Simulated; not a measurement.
The input, for the program:

```yaml
crystal:
  periodic: [false, false, false]
  atoms:
    - {symbol: B, position_ang: [-0.015433, -0.009008, 0.117313]}
    - {symbol: C, position_ang: [-0.016266, -0.025151, -1.357997]}
    - {symbol: H, position_ang: [0.031698, 0.034159, 1.240683]}
basis:
  gaussian: {orbitals: def2-SVP}
correlation: {method: sc_nevpt2, electrons: valence, active_space: {window: {electrons: 4, orbitals: 5}}}
output: {forces: true}
```

```sh
$ dft run in.yaml --threads 1 --pin off --events-out ev --progress --plain --max-ram 2393MiB
```

Output:

```
343 factors; integrals over basis functions are off by at most 9.1e-4 eV
mean field evaluation 1: about -1709.0936 eV, gradient 1.3e1 eV
mean field evaluation 2: about -1709.0956 eV, gradient 1.3e1 eV
mean field evaluation 4: about -1709.8905 eV, gradient 1.8e0 eV
mean field evaluation 8: about -1709.9156 eV, gradient 1.1e-3 eV
mean field evaluation 16: about -1709.9156 eV, gradient 3.2e-2 eV
mean field evaluation 32: about -1709.9159 eV, gradient 3.6e-3 eV
mean field evaluation 64: about -1709.9114 eV, gradient 1.1e0 eV
mean field evaluation 96: about -1709.9159 eV, gradient 1.8e-2 eV
mean field -1709.91592147 eV, -62.8382510914 hartree, gradient 2.5e-10 eV, S^2 0.000000; 7 other end points of the search recorded, 0 dependent functions left out; unrestricted orbitals would lower it
reference -1709.91592147 eV, -62.8382510914 hartree; 6, 6 occupied and 27, 27 virtual orbitals, 343 factors
state -1711.65101106 eV, -62.9020144578 hartree
state -1711.65101106 eV, -62.9020144578 hartree; corrected -1714.68449998 eV, -63.0134931193 hartree
state -1711.41106409 eV, -62.8931965692 hartree
state -1711.41106409 eV, -62.8931965692 hartree; corrected -1714.83343133 eV, -63.0189662456 hartree
state -1711.41106409 eV, -62.8931965692 hartree; corrected -1714.83343133 eV, -63.0189662456 hartree
the orbitals are reached from a further start. From the first start the search ends at -1711.65065729 eV, -62.9020014569 hartree
the calculation of the forces begins
WARN: the results are in doubt because another end's mean lies 0.240 eV lower, and its corrected mean 0.149 eV higher
Total energy: -1714.83343133 eV, -63.0189662456 hartree
Atom 0 at    -0.015433    -0.009008     0.117313 Å, force     0.046594     0.006311    -2.330632 eV/Å
Atom 1 at    -0.016266    -0.025151    -1.357997 Å, force    -0.054449    -0.031597     0.431371 eV/Å
Atom 2 at     0.031698     0.034159     1.240683 Å, force     0.007856     0.025286     1.899261 eV/Å
Dipole moment:    -0.016492    -0.005180     0.546198 e Å
In doubt: another end's mean lies 0.240 eV lower, and its corrected mean 0.149 eV higher
```

Natural occupations: 1.9423 1.4403 0.5110 0.0710 0.0354.

Forces (eV/Å):
```
B    0.047  0.006 -2.331
C   -0.054 -0.032  0.431
H    0.008  0.025  1.899
```

Ran on 1 thread of Arm Neoverse V2, shared host: 1.1 s wall, 0.16 GiB peak host memory.
